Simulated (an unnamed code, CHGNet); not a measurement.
## How the lattice parameter c of 1T (CdI2-type) TiTe₂ moves with the method

No measured value is used here.

| level (code) | value (Å) |
|---|---|
| CHGNet 0.3.0 | 7.503 |
| LDA (unnamed code) | 6.335 |
| BLYP (unnamed code) | ___ |
| PBE (unnamed code) | 6.963 |
| PBEsol (unnamed code) | 6.444 |
| revPBE (unnamed code) | ___ |
| RPBE (unnamed code) | ___ |
| PBE-D3(BJ) (unnamed code) | 6.382 |
| PBE-D4 (unnamed code) | 6.443 |
| r²SCAN (unnamed code) | ___ |
| r²SCAN-D4 (unnamed code) | 6.683 |
| HSE06 (unnamed code) | 7.083 |

Task: What belongs in the gaps?

Result: 
- BLYP (unnamed code), value (Å): about 11.5
- revPBE (unnamed code), value (Å): about 9.7
- RPBE (unnamed code), value (Å): about 9.1
- r²SCAN (unnamed code), value (Å): 6.902

CHGNet 0.3.0: the cell has another shape than the first-principles one, perhaps another minimum in the same group. LDA: LDA has no dispersion term either, though it tends to give short spacings of layers, chains or molecules. BLYP, PBE, PBEsol, revPBE, RPBE, r²SCAN, HSE06: the cell comes from a level without a dispersion term, which matters for the spacing of layers, chains or molecules. CHGNet 0.3.0, BLYP, PBE, revPBE, RPBE, r²SCAN, HSE06: the relaxed cell lies over 5 % above the published volume, where the minimum can be shallow. With BLYP, revPBE and RPBE the layers hardly bind, so c is only rough there and shows a failure of these levels, not a real spacing. Cutoffs and k meshes differ between the levels. The unnamed code's density-functional and Hartree–Fock values are scalar-relativistic unless marked +SOC, with PAW data made under PBE.

Machine-learned potentials (CHGNet 0.3.0) are trained on DFT data: a solid inside that data is no test of them.
